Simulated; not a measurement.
# CH7AlSi (SMILES [CH3][AlH][SiH3]) at r2SCAN0/cc-pVDZ

Aim: the vertical singlet–triplet gap of CH7AlSi at r2SCAN0/cc-pVDZ, from 2 runs. 

Program for the calculation: unnamed code.

68 further runs of the same task are left out: 68 set aside as unsound or not needed.

## Step 1: The structure to begin with

The species is CH7AlSi (10 atoms), meant as a singlet with charge 0. As SMILES, `[CH3][AlH][SiH3]`. The coordinates come from a PBE0-D4/def2-TZVP relaxation.

Bond lengths: C1–Al2 1.953 Å, Al2–Si3 2.461 Å, C1–H4 1.096 Å, C1–H5 1.092 Å, C1–H6 1.096 Å, Al2–H7 1.593 Å, Si3–H8 1.494 Å, Si3–H9 1.494 Å, Si3–H10 1.490 Å. Some angles: C1–Al2–Si3 120.6°, C1–Al2–H7 118.9°, Si3–Al2–H7 120.4°, Al2–C1–H4 110.5°, Al2–C1–H5 113.7°, Al2–C1–H6 110.2°, Al2–Si3–H8 110.9°, Al2–Si3–H9 110.7°, Al2–Si3–H10 114.1°, H4–C1–H5 108.0°.

## Step 2: The energy at r2SCAN0/cc-pVDZ

The input, input.yaml:

```yaml
crystal:
  periodic: [false, false, false]
  atoms:
    - {symbol: C, position_ang: [-1.428400, 0.967200, -0.792400]}
    - {symbol: Al, position_ang: [0.409100, 0.309500, -0.720900]}
    - {symbol: Si, position_ang: [1.161700, -1.107300, 1.145400]}
    - {symbol: H, position_ang: [-1.909200, 0.659300, -1.727500]}
    - {symbol: H, position_ang: [-2.050600, 0.624100, 0.036600]}
    - {symbol: H, position_ang: [-1.438000, 2.063000, -0.790400]}
    - {symbol: H, position_ang: [1.416900, 0.709200, -1.887700]}
    - {symbol: H, position_ang: [0.334900, -2.347600, 1.241000]}
    - {symbol: H, position_ang: [1.000200, -0.395000, 2.448500]}
    - {symbol: H, position_ang: [2.586600, -1.533600, 1.050400]}
basis:
  gaussian: {orbitals: cc-pVDZ}
hamiltonian: {xc: {name: r2SCAN0}}
accuracy: high
output: {orbitals: {seedname: orbitals}}
```

Launch:

```sh
dft run input.yaml --threads 1 --pin off --max-ram 3480MiB --events-out events.jsonl --progress --plain --runs-dir runs
```

The program printed:

```text
Warning: RAYON_NUM_THREADS=1 ignored (pool sized by the plan → 1); use --threads N
Functional definition: r2SCAN0
  name "r2SCAN0"
  parameter a = 0.25
  parameter k0 = 0.174
  parameter k1 = 0.065
  parameter a1 = 4.9479
  exchange = (1 - a)*r2scan_x(k0 = k0, k1 = k1, a1 = a1) + a*exact_x
  correlation = r2scan_c
2025 factors; integrals over basis functions are off by at most 3.9e-9 eV
mean field evaluation 1: about -15618.2057 eV, gradient 4.1e1 eV
mean field evaluation 2: about -15617.3131 eV, gradient 4.3e1 eV
mean field evaluation 4: about -15622.5022 eV, gradient 7.2e-1 eV
mean field evaluation 8: about -15622.6206 eV, gradient 3.2e-2 eV
mean field evaluation 16: about -15622.6206 eV, gradient 5.1e-6 eV
mean field -15622.62061616 eV, -574.1207182514 hartree, gradient 3.8e-8 eV, S^2 0.000000; 0 other end points of the search recorded, 0 dependent functions left out
reference -15622.62061697 eV, -574.1207182811 hartree; 20, 20 occupied and 65, 65 virtual orbitals, 2025 factors
Total energy: -15622.62061697 eV, -574.1207182811 hartree
```

Run time: 16 s. Hardware: 1 thread of Arm Neoverse V1, shared host; peak memory 0.35 GiB.

## Step 3: The triplet at the same level

The input, run.yaml:

```yaml
crystal:
  periodic: [false, false, false]
  atoms:
    - {symbol: C, position_ang: [-1.428400, 0.967200, -0.792400]}
    - {symbol: Al, position_ang: [0.409100, 0.309500, -0.720900]}
    - {symbol: Si, position_ang: [1.161700, -1.107300, 1.145400]}
    - {symbol: H, position_ang: [-1.909200, 0.659300, -1.727500]}
    - {symbol: H, position_ang: [-2.050600, 0.624100, 0.036600]}
    - {symbol: H, position_ang: [-1.438000, 2.063000, -0.790400]}
    - {symbol: H, position_ang: [1.416900, 0.709200, -1.887700]}
    - {symbol: H, position_ang: [0.334900, -2.347600, 1.241000]}
    - {symbol: H, position_ang: [1.000200, -0.395000, 2.448500]}
    - {symbol: H, position_ang: [2.586600, -1.533600, 1.050400]}
basis:
  gaussian:
    orbitals: cc-pVDZ
output: {orbitals: {seedname: orbitals}}
accuracy: high
magnetization:
  spin_polarized: true
  initial_magnetization: 2
hamiltonian:
  xc: {name: r2SCAN0}
```

Launch:

```sh
dft run run.yaml --threads 1 --pin off --max-ram 3480MiB --events-out events.jsonl --progress --plain --runs-dir runs
```

The program printed:

```text
Warning: RAYON_NUM_THREADS=1 ignored (pool sized by the plan → 1); use --threads N
Functional definition: r2SCAN0
  name "r2SCAN0"
  parameter a = 0.25
  parameter k0 = 0.174
  parameter k1 = 0.065
  parameter a1 = 4.9479
  exchange = (1 - a)*r2scan_x(k0 = k0, k1 = k1, a1 = a1) + a*exact_x
  correlation = r2scan_c
2025 factors; integrals over basis functions are off by at most 3.9e-9 eV
mean field evaluation 1: about -15614.3192 eV, gradient 3.0e1 eV
mean field evaluation 2: about -15606.2324 eV, gradient 4.1e1 eV
mean field evaluation 4: about -15618.8228 eV, gradient 1.9e0 eV
mean field evaluation 8: about -15619.0067 eV, gradient 2.2e-1 eV
mean field evaluation 16: about -15619.0084 eV, gradient 6.7e-3 eV
mean field evaluation 32: about -15619.0084 eV, gradient 4.1e-7 eV
mean field -15619.00842390 eV, -573.9879726342 hartree, gradient 5.7e-8 eV, S^2 2.005876; 2 other end points of the search recorded, 0 dependent functions left out
reference -15619.00842670 eV, -573.9879727370 hartree; 21, 19 occupied and 64, 66 virtual orbitals, 2025 factors
Total energy: -15619.00842670 eV, -573.9879727370 hartree
```

Wall time 44 s (1 thread of Arm Neoverse V1, shared host); peak memory 0.58 GiB.

## Step 4: Results

Level: r2SCAN0/cc-pVDZ.

| quantity | value |
| --- | --- |
| singlet: total energy | -574.12072 Eh |
| singlet: HOMO energy | -7.46 eV |
| singlet: LUMO energy | -1.57 eV |
| singlet: HOMO–LUMO gap | 5.89 eV |
| triplet: total energy | -573.98797 Eh |
| triplet: HOMO energy (highest over α and β) | -4.05 eV |
| triplet: ⟨S²⟩ | 2.006 |
| vertical energy of the triplet above the singlet | 3.612 eV |

In words: At this shape the triplet lies 3.61 eV (349 kJ/mol) above the singlet.
